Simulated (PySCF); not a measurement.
A run for PySCF: R-HF/3-21G on COS (SMILES O=C=S), a point of a bond scan (R = 3.124 Å).

```python
from pyscf import gto, scf, dft, mp
from pyscf.data.elements import chemcore

mol = gto.M(
    atom='''
    O    -0.00000000   -0.00000000   -1.68048582
    C    -0.00000000   -0.00000000   -0.52503320
    S     0.00000000    0.00000000    2.59929392
    ''',
    basis='3-21g',
    charge=0, spin=0, verbose=3, max_memory=1800)
mf = scf.RHF(mol)
mf.conv_tol = 1e-8
mf.max_cycle = 100
mf.kernel()
if not mf.converged:
    mf = mf.newton().run(mf.mo_coeff, mf.mo_occ)
```

Output:

```
converged SCF energy = -507.57304997246
```

Self-consistency was reached.

Cost: about 0.13 core-seconds (a rough figure).
